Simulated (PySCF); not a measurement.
# O2S (sulfur dioxide) at RPA/STO-6G

Aim: the vertical singlet–triplet gap of O2S (sulfur dioxide) at RPA/STO-6G, from 2 runs. Input form: a Python script.

Program for the calculation: PySCF 2.14.0.

## 1. The system as given

O2S: 3 atoms, total charge 0, spin state singlet. SMILES: `O=S=O`. The shape is that of a GFN2-xTB optimisation.

Bond lengths: O1–S2 1.434 Å, S2–O3 1.434 Å. Angles: O1–S2–O3 116.4°.

## 2. The energy at RPA/STO-6G

Input file input.py:

```python
from pyscf import gto, scf
from pyscf.gw.rpa import RPA

mol = gto.M(
    atom='''
O     -1.833507     1.189866    -0.867479
S      0.529180     0.701863     0.366777
O      1.304327    -1.891729     0.500702
''',
    charge=0,
    unit='bohr',
    max_memory=1860,
    basis='sto-6g',
    verbose=3,
)

calc0 = scf.RHF(mol)
calc0.conv_tol = 1e-10
calc0.kernel()
if not calc0.converged:
    calc0 = calc0.newton().run(calc0.mo_coeff, calc0.mo_occ)

rpa = RPA(calc0, frozen=7)
rpa.kernel()
e_exx = calc0.e_tot
etot = e_exx + rpa.e_corr
print('E = %.10f Eh' % etot)
```

Run with:

```sh
$ OMP_NUM_THREADS=1 python input.py
```

The log of the run:

```text
converged SCF energy = -545.028339008525

WARN: Even tempered Gaussians are generated as DF auxbasis for  S O

E(RPA) = -545.19588246728  E_corr = -0.170580026904393  E_hf = -545.025302440376
E = -545.1989190354 Eh
```

Run time: 1.1 s. Hardware: 1 thread of Arm Neoverse V1, shared host; peak memory 0.12 GiB.

## 3. The triplet

Input file job.py:

```python
from pyscf import gto, scf
from pyscf.gw.urpa import URPA

mol = gto.M(
    atom=[
    ('O', (-0.970250, 0.629650, -0.459050)),
    ('S', (0.280030, 0.371410, 0.194090)),
    ('O', (0.690220, -1.001060, 0.264960)),
],
    verbose=4,
    basis='sto-6g',
    spin=2,
    max_memory=1860,
)

mf = scf.UHF(mol)
mf.conv_tol = 1e-10
mf.kernel()
if not mf.converged:
    mf = mf.newton().run(mf.mo_coeff, mf.mo_occ)

rpa = URPA(mf, frozen=7)
rpa.kernel()
e_exx = mf.e_tot
energy = e_exx + rpa.e_corr
print('Final energy', energy)
```

Run with:

```sh
$ OMP_NUM_THREADS=1 python job.py
```

The log of the run:

```text
PySCF version 2.14.0

[INPUT] num. atoms = 3
[INPUT] num. electrons = 32
[INPUT] charge = 0
[INPUT] spin (= nelec alpha-beta = 2S) = 2
[INPUT] symmetry False subgroup None
[INPUT] Mole.unit = angstrom
[INPUT] Symbol           X                Y                Z      unit          X                Y                Z       unit  Magmom
[INPUT]  1 O     -0.970250000000   0.629650000000  -0.459050000000 AA   -1.833506772359   1.189866054332  -0.867478777482 Bohr   0.0
[INPUT]  2 S      0.280030000000   0.371410000000   0.194090000000 AA    0.529180006662   0.701863179925   0.366776943517 Bohr   0.0
[INPUT]  3 O      0.690220000000  -1.001060000000   0.264960000000 AA    1.304326765697  -1.891729234257   0.500701833965 Bohr   0.0

nuclear repulsion = 108.356578936616
number of shells = 11
number of NR pGTOs = 114
number of NR cGTOs = 19
basis = sto-6g
ecp = {}

[... 20 lines left out ...]
WARN: HOMO -0.0641321714398265 >= LUMO -0.293668971194538
[... 62 lines left out ...]
converged SCF energy = -544.999567795264  <S^2> = 2.0525766  2S+1 = 3.0348487
[... 7 lines left out ...]
WARN: Even tempered Gaussians are generated as DF auxbasis for  S O
[... 10 lines left out ...]
Final energy -545.1346233043694
```

It took 1.2 s on 1 thread of Arm Neoverse V1, shared host; peak memory 0.12 GiB.

## 4. Results

Level: RPA/STO-6G, 7 core orbitals frozen.

```
                                                           quantity          value
                                              singlet: total energy  -545.19892 Eh
                      singlet: dipole moment (Hartree–Fock density)         1.96 D
                       singlet: HOMO energy (Hartree–Fock orbitals)       -7.78 eV
                       singlet: LUMO energy (Hartree–Fock orbitals)        4.45 eV
                     singlet: HOMO–LUMO gap (Hartree–Fock orbitals)       12.23 eV
                          singlet: RPA correlation energy (valence)     -170.6 mEh
                                              triplet: total energy  -545.13462 Eh
                      triplet: dipole moment (Hartree–Fock density)         1.42 D
triplet: HOMO energy (Hartree–Fock orbitals) (highest over α and β)       -6.95 eV
 triplet: LUMO energy (Hartree–Fock orbitals) (lowest over α and β)        4.44 eV
                          triplet: RPA correlation energy (valence)     -135.1 mEh
                                                      triplet: ⟨S²⟩          2.053
                   vertical energy of the triplet above the singlet       1.750 eV
```

At this shape the triplet lies 1.75 eV (169 kJ/mol) above the singlet. Mulliken charges (triplet) of the mean-field density run from -0.39 on O1 to +0.79 on S2; they depend strongly on the basis.
